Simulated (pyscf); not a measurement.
`[CH]=[C]=[C]=[CH2]` [doublet] + `[H][H]` -> `[CH2]=[C]=[C]=[CH2]` + `[H]` [doublet], a hydrogen abstraction (doublet surface; H–H broken, C–H formed). Structures and frequencies: ωB97X-D3(BJ)/def2-SVP in PySCF. Energies in kcal/mol from the separated reactants.

Small-basis levels: PySCF, no dispersion term, spherical d functions. AM1 to PM7: differences of heats of formation from MOPAC, which are fitted to 298 K values and so differ in kind from electronic energies by zero-point and thermal terms. Open shells are spin-unrestricted. 

```csv
level,barrier,reaction energy
BP86/6-31G*,11.3,+9.8
B3LYP/STO-3G,19.4,+21.9
B3LYP/6-31G*,15.3,+9.3
B3LYP/6-311+G**,16.7,+11.1
PBE/def2-SVP,?,+4.9
B3LYP/def2-SVP,14.5,+8.9
PM7,?,+51.0
ωB97M-D3(BJ)/def2-TZVP,?,+7.9
```

Problem. Complete the blanks.

Solution. 
- PBE/def2-SVP, barrier: 8.7
- PM7, barrier: 35.1
- ωB97M-D3(BJ)/def2-TZVP, barrier: 19.1

Against the last row the barrier runs from -10.3 (PBE/def2-SVP) to +16.0 kcal/mol (PM7). At B3LYP/STO-3G, PM7 this geometry lies under one side, so the entry may be no barrier of that level: it is a single point on another level's saddle. ωB97M-D3(BJ)/def2-TZVP has limits of its own. H₂C=C=C=CH₂ lies 7.2 kcal/mol over its isomer HC≡C–CH=CH₂ (electronic energy, ωB97M-D3(BJ)/def2-TZVP). This is the saddle that the search found; another between the same sides may lie lower. The angle at the transferred H is 178°.
